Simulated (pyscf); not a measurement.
H₃C–Cu (SMILES [CH3][Cu]) + HF (SMILES F) → CH₄ (SMILES C) + F–Cu (SMILES [F][Cu]), a four-centre exchange (singlet surface; C–Cu, F–H broken, C–H, Cu–F formed). Structures and frequencies: ωB97X-D3(BJ)/def2-SVP in PySCF. MP2 and CC: frozen core, UHF for open shells. ΔMP2 is the change of the MP2 total energy from the triple- to the quadruple-zeta basis. Energies in kcal/mol from the separated reactants.

Small-basis levels: PySCF, no dispersion term, spherical d functions. AM1 to PM7: differences of heats of formation from MOPAC. GFN2-xTB: tblite. Cost: rough CPU time at the saddle relative to B3LYP/6-31G*+LANL2DZ, from one job on a shared machine.

| level | barrier | reaction energy | cost |
|---|---|---|---|
| MP2/6-31G*+LANL2DZ | 4.5 | -28.6 | 0.1 |
| SVWN5/6-31G*+LANL2DZ | -3.3 | -13.1 | 1.0 |
| BP86/6-31G*+LANL2DZ | 6.5 | -17.7 | 1 |
| PBE/6-31G*+LANL2DZ | ? | -18.6 | 1 |
| B3LYP/STO-3G | -6.4 | -64.5 | – |
| B3LYP/3-21G | -0.2 | -31.2 | 1 |
| B3LYP/6-31G*+LANL2DZ | 7.3 | -21.0 | 1 |
| M06-2X/6-31G*+LANL2DZ | -1.0 | -21.8 | 3 |
| PBE/def2-SVP | 3.7 | -10.8 | 2 |
| B3LYP/def2-SVP | 6.8 | -13.8 | 1 |
| GFN2-xTB | -0.8 | -52.1 | – |
| PM7 | ? | +18.7 | – |
| CCSD(T)/def2-TZVPP + ΔMP2(QZVPP) | ? | -11.9 | – |

### Question
What belongs in the gaps?

### Answer

- PBE/6-31G*+LANL2DZ, barrier: 4.1
- PM7, barrier: 34.5
- CCSD(T)/def2-TZVPP + ΔMP2(QZVPP), barrier: 10.6

Against the last row the barrier runs from -17.1 (B3LYP/STO-3G) to +23.9 kcal/mol (PM7). At SVWN5/6-31G*+LANL2DZ, B3LYP/STO-3G, B3LYP/3-21G, M06-2X/6-31G*+LANL2DZ, GFN2-xTB this geometry lies under one side, so the entry may be no barrier of that level: it is a single point on another level's saddle. CCSD(T)/def2-TZVPP + ΔMP2(QZVPP) has limits of its own. On the reactant side the descent ends in a complex (not fully relaxed), 4.9 kcal/mol under the separated species and 12.6 kcal/mol under the saddle at ωB97X-D3(BJ)/def2-TZVP. On the product side the descent ends in an adduct with a C–Cu contact, 19.7 kcal/mol under the separated species and 42.8 kcal/mol under the saddle at ωB97X-D3(BJ)/def2-TZVP. What is counted as broken (C–Cu) persists as a longer contact in the product adduct; parting that adduct is a step of its own. The reactants may also form a dative adduct at H₃C–Cu; it and routes through it were not searched. At ωB97X-D3(BJ) the barrier from the zero used here is 7.7 kcal/mol. One saddle was located; it need not be the lowest between these sides. The CCSD(T) − MP2 part came from the unnamed code, without density fitting, on the same reference. The frozen core leaves the outer d or s,p core shells of the metals and heavy elements correlated in the MP2 and CC values, and def2-TZVPP describes them poorly, which can shift differences by a few kcal/mol.
